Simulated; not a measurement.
Isomers of C4H4O2, relaxed with PBE0-D4/def2-TZVP; electronic energies, one conformer each and not always the lowest. Functionals use def2-TZVPP; CBS adds triple-zeta CCSD(T) − MP2 to the MP2 limit of def2-TZVPP and def2-QZVPP.

Task: Order them by energy at frozen-core CCSD(T)/CBS, lowest first. (An estimate is asked.)
A. `C#CC(=O)OC`
B. `Oc1ccco1`
C. `OC=C=C1CO1`
D. `C#CCC(=O)O`
E. `C=C1OCC1=O`
F. `C=C1CC(=O)O1`
G. `C#CCOC=O`
H. `O=C1C=CCO1`

Result: H (0.0 kcal/mol), B (13.3 kcal/mol), F (17.7 kcal/mol), D (23.9 kcal/mol), E (37.4 kcal/mol), A (38.6 kcal/mol), G (39.9 kcal/mol), C (76.4 kcal/mol).

Task: How do B3LYP-D4, PBE0-D4, B2PLYP, PBE-D4 place them (kcal/mol, against `O=C1C=CCO1`)? (An estimate is asked.)

Result: Computed: 
```tsv
isomer	B3LYP-D4	PBE0-D4	B2PLYP	PBE-D4
`OC=C=C1CO1`	73.4	74.9	74.8	69.8
`C=C1OCC1=O`	35.7	37.3	36.6	34.7
`C#CC(=O)OC`	38.3	45.0	36.8	42.0
`C=C1CC(=O)O1`	17.1	17.1	17.0	15.3
`Oc1ccco1`	14.1	12.5	14.0	12.9
`C#CCOC=O`	40.2	46.6	38.7	44.3
`C#CCC(=O)O`	25.5	30.1	23.6	29.0
```

B3LYP here is the variant with VWN-RPA as its local correlation; programs differ in this.

Wall times of runs on species here (10 atoms): PBE-D4/def2-TZVPP single point (8 runs), 1.1 to 2.9 s each on 2 to 4 threads; PBE0-D4/def2-TZVP vibrational analysis (6 runs), 74 s to 2.5 min each on 4 threads. They ran on various AMD EPYC, Arm Neoverse and Intel Xeon processors (where recorded). Some hosts were shared, and the program was a development build.
